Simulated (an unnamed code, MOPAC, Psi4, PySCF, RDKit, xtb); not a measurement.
Complex: HCl (SMILES Cl) (first 2 atoms) with HCl (SMILES Cl); geometry from B3LYP-D3(BJ)/def2-TZVP, rigid monomers moved along the line of their centres of mass till Cl1···H4 is 2.86 Å.
(charge 0, multiplicity 1):
| atom | x (Å) | y (Å) | z (Å) |
|---|---|---|---|
| Cl | 0.1615 | 0.4701 | 0.0703 |
| H | -0.6097 | -0.4458 | -0.3928 |
| Cl | -0.7746 | -1.1269 | 3.7525 |
| H | -0.3550 | -0.4815 | 2.7195 |

```json
[
 {"level": "UFF", "interaction energy (meV)": "-4.9", "minus MP2/CBS(aug-cc-pV(T+d)Z, aug-cc-pV(Q+d)Z) + ΔCCSD(T)/aug-cc-pV(T+d)Z": "69.9", "cost": "-"},
 {"level": "GFN-FF", "interaction energy (meV)": "-106.1", "minus MP2/CBS(aug-cc-pV(T+d)Z, aug-cc-pV(Q+d)Z) + ΔCCSD(T)/aug-cc-pV(T+d)Z": "-31.3", "cost": "-"},
 {"level": "PM6", "interaction energy (meV)": "-48.3", "minus MP2/CBS(aug-cc-pV(T+d)Z, aug-cc-pV(Q+d)Z) + ΔCCSD(T)/aug-cc-pV(T+d)Z": "26.5", "cost": "-"},
 {"level": "PBE-D3(BJ)/def2-TZVPPD", "interaction energy (meV)": "-89.5", "minus MP2/CBS(aug-cc-pV(T+d)Z, aug-cc-pV(Q+d)Z) + ΔCCSD(T)/aug-cc-pV(T+d)Z": "-14.7", "cost": "×1"},
 {"level": "PBE-D4/def2-TZVPPD", "interaction energy (meV)": "-87.8", "minus MP2/CBS(aug-cc-pV(T+d)Z, aug-cc-pV(Q+d)Z) + ΔCCSD(T)/aug-cc-pV(T+d)Z": "-13.0", "cost": "×1"},
 {"level": "r2SCAN-D3(BJ)/def2-TZVPPD", "interaction energy (meV)": "-77.1", "minus MP2/CBS(aug-cc-pV(T+d)Z, aug-cc-pV(Q+d)Z) + ΔCCSD(T)/aug-cc-pV(T+d)Z": "-2.3", "cost": "×2"},
 {"level": "B3LYP/6-31G* (no counterpoise)", "interaction energy (meV)": "-65.4", "minus MP2/CBS(aug-cc-pV(T+d)Z, aug-cc-pV(Q+d)Z) + ΔCCSD(T)/aug-cc-pV(T+d)Z": "9.4", "cost": "-"},
 {"level": "PBE0-D3(BJ)/def2-TZVPPD", "interaction energy (meV)": "-83.3", "minus MP2/CBS(aug-cc-pV(T+d)Z, aug-cc-pV(Q+d)Z) + ΔCCSD(T)/aug-cc-pV(T+d)Z": "-8.5", "cost": "×1"},
 {"level": "wB97X-V/def2-TZVPPD", "interaction energy (meV)": "-72.8", "minus MP2/CBS(aug-cc-pV(T+d)Z, aug-cc-pV(Q+d)Z) + ΔCCSD(T)/aug-cc-pV(T+d)Z": "2.0", "cost": "×2"},
 {"level": "MP2/6-31G* (no counterpoise)", "interaction energy (meV)": "-70.5", "minus MP2/CBS(aug-cc-pV(T+d)Z, aug-cc-pV(Q+d)Z) + ΔCCSD(T)/aug-cc-pV(T+d)Z": "4.3", "cost": "-"},
 {"level": "MP2/aug-cc-pV(D+d)Z", "interaction energy (meV)": "-70.8", "minus MP2/CBS(aug-cc-pV(T+d)Z, aug-cc-pV(Q+d)Z) + ΔCCSD(T)/aug-cc-pV(T+d)Z": "4.0", "cost": "-"},
 {"level": "MP2/aug-cc-pV(T+d)Z", "interaction energy (meV)": "-76.7", "minus MP2/CBS(aug-cc-pV(T+d)Z, aug-cc-pV(Q+d)Z) + ΔCCSD(T)/aug-cc-pV(T+d)Z": "-1.9", "cost": "-"},
 {"level": "MP2/aug-cc-pV(Q+d)Z", "interaction energy (meV)": "-79.6", "minus MP2/CBS(aug-cc-pV(T+d)Z, aug-cc-pV(Q+d)Z) + ΔCCSD(T)/aug-cc-pV(T+d)Z": "-4.8", "cost": "×2"},
 {"level": "MP2/CBS(aug-cc-pV(T+d)Z, aug-cc-pV(Q+d)Z)", "interaction energy (meV)": "-81.5", "minus MP2/CBS(aug-cc-pV(T+d)Z, aug-cc-pV(Q+d)Z) + ΔCCSD(T)/aug-cc-pV(T+d)Z": "-6.8", "cost": "-"},
 {"level": "SCS-MP2/aug-cc-pV(Q+d)Z", "interaction energy (meV)": "-67.2", "minus MP2/CBS(aug-cc-pV(T+d)Z, aug-cc-pV(Q+d)Z) + ΔCCSD(T)/aug-cc-pV(T+d)Z": "7.6", "cost": "-"},
 {"level": "CCSD/aug-cc-pV(D+d)Z", "interaction energy (meV)": "-58.7", "minus MP2/CBS(aug-cc-pV(T+d)Z, aug-cc-pV(Q+d)Z) + ΔCCSD(T)/aug-cc-pV(T+d)Z": "16.1", "cost": "-"},
 {"level": "CCSD/aug-cc-pV(T+d)Z", "interaction energy (meV)": "-63.1", "minus MP2/CBS(aug-cc-pV(T+d)Z, aug-cc-pV(Q+d)Z) + ΔCCSD(T)/aug-cc-pV(T+d)Z": "11.7", "cost": "-"},
 {"level": "CCSD(T)/aug-cc-pV(T+d)Z", "interaction energy (meV)": "-70.0", "minus MP2/CBS(aug-cc-pV(T+d)Z, aug-cc-pV(Q+d)Z) + ΔCCSD(T)/aug-cc-pV(T+d)Z": "4.8", "cost": "×20"},
 {"level": "MP2/CBS(aug-cc-pV(T+d)Z, aug-cc-pV(Q+d)Z) + ΔCCSD(T)/aug-cc-pV(T+d)Z", "interaction energy (meV)": "-74.8", "minus MP2/CBS(aug-cc-pV(T+d)Z, aug-cc-pV(Q+d)Z) + ΔCCSD(T)/aug-cc-pV(T+d)Z": "0.0", "cost": "×20"},
 {"level": "SAPT0/jun-cc-pV(D+d)Z", "interaction energy (meV)": "-58.8", "minus MP2/CBS(aug-cc-pV(T+d)Z, aug-cc-pV(Q+d)Z) + ΔCCSD(T)/aug-cc-pV(T+d)Z": "16.0", "cost": "-"}
]
```

 The comparison column counts from a level with limits of its own.

The rows run from -106.1 (GFN-FF) to -4.9 meV (UFF). In aug-cc-pV(T+d)Z the value moves MP2 -76.7, CCSD -63.1, CCSD(T) -70.0, a shift of 6.8 from MP2 to CCSD(T). From aug-cc-pV(D+d)Z to aug-cc-pV(Q+d)Z MP2 changes by -8.8.

Interaction energies are E(AB) − E(A) − E(B) at the monomers' geometry in the complex; basis-set methods are counterpoise corrected. Rows marked so take none. RDKit's UFF carries no charges.

Cores are frozen in the correlated methods. CBS: X⁻³ extrapolation of the correlation energy, Hartree–Fock from the larger set. Rows in 6-31G* carry no dispersion term and start afresh at each structure (6-31G* with six Cartesian d functions). MP2/6-31G* freezes PySCF's default core. The state reached by PM6 isn't checked.

Codes used: unnamed code; MOPAC for PM6 (differences of heats of formation); Psi4 for SAPT; PySCF for 6-31G* rows, the dispersion terms; RDKit for the force fields; xtb for the GFN methods. Values without a source in brackets are computed.

Costs are rough ratios of core time to PBE/def2-TZVPPD (about 2.6 s over the structures, on one shared machine); a dash marks a level with no comparable run of its own.
